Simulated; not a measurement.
Results of RPBE (plane waves, PAW) for chalcopyrite CdSnP₂.

Numerical settings: plane-wave cutoff 520 eV, 8×8×8 k mesh, Fermi–Dirac smearing 0.01 eV, scalar-relativistic PAW data made under PBE.

The volume scan:

| V (Å³/atom) | E − E_lowest (meV/atom) | P (GPa) |
|---|---|---|
| 25.942 | 7.55 | 2.323 |
| 26.482 | 1.82 | 1.097 |
| 27.023 | 0.00 | 0.004 |
| 27.563 | 1.66 | -0.970 |
| 28.103 | 6.42 | -1.837 |

Question: What bulk modulus B0 and pressure derivative B′ does a third-order Birch–Murnaghan fit give?

Answer: V0 = 27.025 Å³/atom, B0 = 51.5 GPa, B′ = 4.8 (fit to the energies at full precision).

Shape and atoms are relaxed at each volume.

Note: the relaxation could not lower the start's symmetry, so the cell can be a saddle point above a distorted one; the bulk modulus comes from volumes at which shape and atoms were relaxed.

Spin–orbit coupling is not included.

Computed values are for the static lattice.
